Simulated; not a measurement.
Input (B3LYP-D3(BJ)/def2-TZVP):

Input:
```yaml
crystal:
  periodic: [false, false, false]
  atoms:
    - {symbol: Si, position_ang: [-0.00923643, 0.00947742, -0.00102840]}
    - {symbol: H, position_ang: [1.06310522, 0.03004601, 1.06535856]}
    - {symbol: H, position_ang: [-1.07580812, 0.02291477, 1.07088621]}
    - {symbol: H, position_ang: [-1.08110783, -0.01046139, -1.06785510]}
    - {symbol: H, position_ang: [1.05756796, -0.00291032, -1.07298060]}
basis:
  gaussian:
    orbitals: def2-TZVP
hamiltonian:
  xc: b3lyp
  dispersion: d3bj
total_charge: 1
magnetization: {spin_polarized: true, initial_magnetization: 1}
relax: {f_tol: 0.002, max_steps: 150}
```

Output:

```
Functional definition: B3LYP
integrals: 0.01 GiB planned
437 factors; their error is unknown
mean field: 0.14 GiB planned
mean field evaluation 1: about -7930.2448 eV, gradient 8.7e0 eV
mean field evaluation 2: about -7930.7164 eV, gradient 3.8e0 eV
mean field evaluation 4: about -7930.7902 eV, gradient 1.6e-1 eV
mean field evaluation 8: about -7930.8130 eV, gradient 4.7e-3 eV
mean field -7930.81303363 eV, -291.4520032878 hartree, gradient 4.0e-5 eV, S^2 0.759901; 0 other end points of the search recorded, 0 dependent functions left out
the calculation of the forces begins
reference -7930.81325196 eV, -291.4520113114 hartree; 9, 8 occupied and 52, 53 virtual orbitals, 437 factors
relax step   1: F+E_penalty+E_count = -7930.89841283 eV  Δ(F+E_penalty+E_count) = +0.000e0 eV  max|allowed force component| = 2.381e-1 eV/Å  Δτ_max = 0.0000 Å  (24 SCF iters, accepted)
these checks for a lower state are left out or cut short: starts, cluster_reference, orbital_swaps, neighbouring_geometries, increment
integrals: 0.01 GiB planned
437 factors; their error is unknown
mean field: 0.14 GiB planned
mean field evaluation 16: about -7930.8262 eV, gradient 5.0e-2 eV
mean field -7930.82621130 eV, -291.4524875581 hartree, gradient 4.2e-5 eV, S^2 0.760320; 0 other end points of the search recorded, 0 dependent functions left out
the calculation of the forces begins
reference -7930.82643068 eV, -291.4524956202 hartree; 9, 8 occupied and 52, 53 virtual orbitals, 437 factors
relax step   2: F+E_penalty+E_count = -7930.91157786 eV  Δ(F+E_penalty+E_count) = -1.317e-2 eV  max|allowed force component| = 6.975e-2 eV/Å  Δτ_max = 0.0154 Å  (25 SCF iters, accepted)
these checks for a lower state are left out or cut short: starts, cluster_reference, orbital_swaps, neighbouring_geometries, increment
integrals: 0.01 GiB planned
437 factors; their error is unknown
mean field: 0.14 GiB planned
mean field -7930.82751021 eV, -291.4525352922 hartree, gradient 4.3e-5 eV, S^2 0.760506; 0 other end points of the search recorded, 0 dependent functions left out
the calculation of the forces begins
reference -7930.82773002 eV, -291.4525433703 hartree; 9, 8 occupied and 52, 53 virtual orbitals, 437 factors
relax step   3: F+E_penalty+E_count = -7930.91289235 eV  Δ(F+E_penalty+E_count) = -1.314e-3 eV  max|allowed force component| = 6.120e-3 eV/Å  Δτ_max = 0.0067 Å  (25 SCF iters, accepted)
these checks for a lower state are left out or cut short: starts, cluster_reference, orbital_swaps, neighbouring_geometries, increment
integrals: 0.01 GiB planned
437 factors; their error is unknown
mean field: 0.14 GiB planned
mean field -7930.82992101 eV, -291.4526238874 hartree, gradient 4.7e-5 eV, S^2 0.760492; 0 other end points of the search recorded, 0 dependent functions left out
the calculation of the forces begins
reference -7930.83014073 eV, -291.4526319621 hartree; 9, 8 occupied and 52, 53 virtual orbitals, 437 factors
relax step   4: F+E_penalty+E_count = -7930.91530495 eV  Δ(F+E_penalty+E_count) = -2.413e-3 eV  max|allowed force component| = 7.184e-2 eV/Å  Δτ_max = 0.0155 Å  (23 SCF iters, accepted)
these checks for a lower state are left out or cut short: starts, cluster_reference, orbital_swaps, neighbouring_geometries, increment
integrals: 0.01 GiB planned
437 factors; their error is unknown
mean field: 0.14 GiB planned
mean field evaluation 32: about -7931.1026 eV, gradient 4.8e-2 eV
mean field -7931.10261762 eV, -291.4626453031 hartree, gradient 7.9e-5 eV, S^2 0.758900; 0 other end points of the search recorded, 0 dependent functions left out
the calculation of the forces begins
reference -7931.10283504 eV, -291.4626532930 hartree; 9, 8 occupied and 52, 53 virtual orbitals, 437 factors
relax step   5: F+E_penalty+E_count = -7931.18817175 eV  Δ(F+E_penalty+E_count) = -2.729e-1 eV  max|allowed force component| = 4.429e-1 eV/Å  Δτ_max = 0.2000 Å  (27 SCF iters, accepted)
these checks for a lower state are left out or cut short: starts, cluster_reference, orbital_swaps, neighbouring_geometries, increment
integrals: 0.01 GiB planned
437 factors; their error is unknown
mean field: 0.14 GiB planned
[...]
relax step  22: F+E_penalty+E_count = -7932.09780310 eV  Δ(F+E_penalty+E_count) = -1.008e-1 eV  max|allowed force component| = 5.165e-1 eV/Å  Δτ_max = 0.1965 Å  (29 SCF iters, accepted)
these checks for a lower state are left out or cut short: starts, cluster_reference, orbital_swaps, neighbouring_geometries, increment
integrals: 0.01 GiB planned
437 factors; their error is unknown
mean field: 0.14 GiB planned
mean field -7932.04120580 eV, -291.4971377824 hartree, gradient 2.1e-5 eV, S^2 0.753100; 0 other end points of the search recorded, 0 dependent functions left out
the calculation of the forces begins
reference -7932.04141514 eV, -291.4971454755 hartree; 9, 8 occupied and 52, 53 virtual orbitals, 437 factors
relax step  23: F+E_penalty+E_count = -7932.12798507 eV  Δ(F+E_penalty+E_count) = -3.018e-2 eV  max|allowed force component| = 2.754e-1 eV/Å  Δτ_max = 0.1132 Å  (26 SCF iters, accepted)
these checks for a lower state are left out or cut short: starts, cluster_reference, orbital_swaps, neighbouring_geometries, increment
integrals: 0.01 GiB planned
437 factors; their error is unknown
mean field: 0.14 GiB planned
mean field -7932.01639194 eV, -291.4962258902 hartree, gradient 2.1e-5 eV, S^2 0.754234; 0 other end points of the search recorded, 0 dependent functions left out
the calculation of the forces begins
reference -7932.01659645 eV, -291.4962334055 hartree; 9, 8 occupied and 52, 53 virtual orbitals, 437 factors
relax step  24: F+E_penalty+E_count = -7932.10188699 eV  Δ(F+E_penalty+E_count) = +2.610e-2 eV  max|allowed force component| = 1.130e0 eV/Å  Δτ_max = 0.1960 Å  (29 SCF iters, rejected (line search))
these checks for a lower state are left out or cut short: starts, cluster_reference, orbital_swaps, neighbouring_geometries, increment
integrals: 0.01 GiB planned
437 factors; their error is unknown
mean field: 0.14 GiB planned
mean field evaluation 160: about -7932.0789 eV, gradient 5.3e-6 eV
mean field -7932.07887837 eV, -291.4985222240 hartree, gradient 5.3e-6 eV, S^2 0.753247; 0 other end points of the search recorded, 0 dependent functions left out
the calculation of the forces begins
reference -7932.07908536 eV, -291.4985298307 hartree; 9, 8 occupied and 52, 53 virtual orbitals, 437 factors
relax step  25: F+E_penalty+E_count = -7932.16532352 eV  Δ(F+E_penalty+E_count) = -3.734e-2 eV  max|allowed force component| = 1.591e-1 eV/Å  Δτ_max = 0.0935 Å  (27 SCF iters, accepted)
these checks for a lower state are left out or cut short: starts, cluster_reference, orbital_swaps, neighbouring_geometries, increment
integrals: 0.01 GiB planned
437 factors; their error is unknown
mean field: 0.14 GiB planned
mean field -7932.09319896 eV, -291.4990484959 hartree, gradient 1.9e-5 eV, S^2 0.753784; 0 other end points of the search recorded, 0 dependent functions left out
the calculation of the forces begins
reference -7932.09340481 eV, -291.4990560608 hartree; 9, 8 occupied and 52, 53 virtual orbitals, 437 factors
relax step  26: F+E_penalty+E_count = -7932.17919699 eV  Δ(F+E_penalty+E_count) = -1.387e-2 eV  max|allowed force component| = 6.493e-1 eV/Å  Δτ_max = 0.0932 Å  (26 SCF iters, accepted)
these checks for a lower state are left out or cut short: starts, cluster_reference, orbital_swaps, neighbouring_geometries, increment
integrals: 0.01 GiB planned
437 factors; their error is unknown
mean field: 0.14 GiB planned
mean field -7932.21378919 eV, -291.5034801052 hartree, gradient 2.4e-5 eV, S^2 0.752682; 0 other end points of the search recorded, 0 dependent functions left out
the calculation of the forces begins
reference -7932.21399534 eV, -291.5034876809 hartree; 9, 8 occupied and 52, 53 virtual orbitals, 437 factors
relax step  27: F+E_penalty+E_count = -7932.30091412 eV  Δ(F+E_penalty+E_count) = -1.217e-1 eV  max|allowed force component| = 1.090e0 eV/Å  Δτ_max = 0.1486 Å  (26 SCF iters, accepted)
these checks for a lower state are left out or cut short: starts, cluster_reference, orbital_swaps, neighbouring_geometries, increment
integrals: 0.01 GiB planned
437 factors; their error is unknown
mean field: 0.14 GiB planned
mean field -7932.33681400 eV, -291.5080011835 hartree, gradient 1.7e-5 eV, S^2 0.751736; 0 other end points of the search recorded, 0 dependent functions left out
the calculation of the forces begins
reference -7932.33701942 eV, -291.5080087326 hartree; 9, 8 occupied and 52, 53 virtual orbitals, 437 factors
relax step  28: F+E_penalty+E_count = -7932.43058112 eV  Δ(F+E_penalty+E_count) = -1.297e-1 eV  max|allowed force component| = 1.178e0 eV/Å  Δτ_max = 0.1967 Å  (31 SCF iters, accepted)
these checks for a lower state are left out or cut short: starts, cluster_reference, orbital_swaps, neighbouring_geometries, increment
integrals: 0.01 GiB planned
437 factors; their error is unknown
mean field: 0.14 GiB planned
mean field -7932.40820046 eV, -291.5106245875 hartree, gradient 9.5e-6 eV, S^2 0.751741; 0 other end points of the search recorded, 0 dependent functions left out
the calculation of the forces begins
reference -7932.40840747 eV, -291.5106321949 hartree; 9, 8 occupied and 52, 53 virtual orbitals, 437 factors
relax step  29: F+E_penalty+E_count = -7932.50554580 eV  Δ(F+E_penalty+E_count) = -7.496e-2 eV  max|allowed force component| = 7.492e-1 eV/Å  Δτ_max = 0.1221 Å  (27 SCF iters, accepted)
these checks for a lower state are left out or cut short: starts, cluster_reference, orbital_swaps, neighbouring_geometries, increment
integrals: 0.01 GiB planned
437 factors; their error is unknown
mean field: 0.14 GiB planned
mean field evaluation 192: about -7932.4494 eV, gradient 6.1e-2 eV
mean field -7932.44944919 eV, -291.5121404502 hartree, gradient 2.2e-5 eV, S^2 0.751672; 0 other end points of the search recorded, 0 dependent functions left out
the calculation of the forces begins
reference -7932.44965630 eV, -291.5121480616 hartree; 9, 8 occupied and 52, 53 virtual orbitals, 437 factors
relax step  30: F+E_penalty+E_count = -7932.54717822 eV  Δ(F+E_penalty+E_count) = -4.163e-2 eV  max|allowed force component| = 1.740e-1 eV/Å  Δτ_max = 0.0741 Å  (27 SCF iters, accepted)
these checks for a lower state are left out or cut short: starts, cluster_reference, orbital_swaps, neighbouring_geometries, increment
integrals: 0.01 GiB planned
437 factors; their error is unknown
mean field: 0.14 GiB planned
mean field -7932.45147907 eV, -291.5122150471 hartree, gradient 1.2e-5 eV, S^2 0.751712; 0 other end points of the search recorded, 0 dependent functions left out
the calculation of the forces begins
reference -7932.45168592 eV, -291.5122226486 hartree; 9, 8 occupied and 52, 53 virtual orbitals, 437 factors
relax step  31: F+E_penalty+E_count = -7932.54934851 eV  Δ(F+E_penalty+E_count) = -2.170e-3 eV  max|allowed force component| = 5.449e-2 eV/Å  Δτ_max = 0.0223 Å  (28 SCF iters, accepted)
these checks for a lower state are left out or cut short: starts, cluster_reference, orbital_swaps, neighbouring_geometries, increment
integrals: 0.01 GiB planned
437 factors; their error is unknown
mean field: 0.14 GiB planned
mean field -7932.45206027 eV, -291.5122364056 hartree, gradient 1.7e-5 eV, S^2 0.751705; 0 other end points of the search recorded, 0 dependent functions left out
the calculation of the forces begins
reference -7932.45226732 eV, -291.5122440148 hartree; 9, 8 occupied and 52, 53 virtual orbitals, 437 factors
relax step  32: F+E_penalty+E_count = -7932.54991083 eV  Δ(F+E_penalty+E_count) = -5.623e-4 eV  max|allowed force component| = 1.431e-2 eV/Å  Δτ_max = 0.0120 Å  (22 SCF iters, accepted)
these checks for a lower state are left out or cut short: starts, cluster_reference, orbital_swaps, neighbouring_geometries, increment
integrals: 0.01 GiB planned
437 factors; their error is unknown
mean field: 0.14 GiB planned
mean field -7932.45209739 eV, -291.5122377700 hartree, gradient 1.9e-5 eV, S^2 0.751702; 0 other end points of the search recorded, 0 dependent functions left out
the calculation of the forces begins
reference -7932.45230439 eV, -291.5122453769 hartree; 9, 8 occupied and 52, 53 virtual orbitals, 437 factors
relax step  33: F+E_penalty+E_count = -7932.54990804 eV  Δ(F+E_penalty+E_count) = +2.791e-6 eV  max|allowed force component| = 1.639e-2 eV/Å  Δτ_max = 0.0055 Å  (22 SCF iters, rejected (line search))
these checks for a lower state are left out or cut short: starts, cluster_reference, orbital_swaps, neighbouring_geometries, increment
integrals: 0.01 GiB planned
437 factors; their error is unknown
mean field: 0.14 GiB planned
mean field -7932.45210712 eV, -291.5122381276 hartree, gradient 7.5e-5 eV, S^2 0.751703; 0 other end points of the search recorded, 0 dependent functions left out
the calculation of the forces begins
reference -7932.45231416 eV, -291.5122457361 hartree; 9, 8 occupied and 52, 53 virtual orbitals, 437 factors
relax step  34: F+E_penalty+E_count = -7932.54994656 eV  Δ(F+E_penalty+E_count) = -3.573e-5 eV  max|allowed force component| = 1.242e-3 eV/Å  Δτ_max = 0.0023 Å  (19 SCF iters, accepted)
integrals: 0.01 GiB planned
437 factors; their error is unknown
mean field: 0.14 GiB planned
mean field evaluation 224: about -7932.4246 eV, gradient 6.0e-1 eV
mean field -7932.45210712 eV, -291.5122381276 hartree, gradient 7.5e-5 eV, S^2 0.751703; 1 other end points of the search recorded, 0 dependent functions left out
the calculation of the forces begins
reference -7932.45231416 eV, -291.5122457361 hartree; 9, 8 occupied and 52, 53 virtual orbitals, 437 factors
Total energy: -7932.55015359 eV, -291.5158412690 hartree
Atom 0 at    -0.589881    -0.342500     0.314478 Å, force    -0.001242     0.000954    -0.001134 eV/Å
Atom 1 at     1.259792    -0.237261     0.215816 Å, force     0.000254    -0.000943     0.000824 eV/Å
Atom 2 at    -0.909707     0.999630     0.841050 Å, force     0.000270    -0.000606     0.000519 eV/Å
Atom 3 at    -0.915027    -0.710177    -1.078353 Å, force     0.000136    -0.000629     0.000706 eV/Å
Atom 4 at     1.109344     0.339374    -0.298611 Å, force     0.000582     0.001223    -0.000914 eV/Å
Dipole moment:     0.247238     0.039431    -0.035854 e Å
```
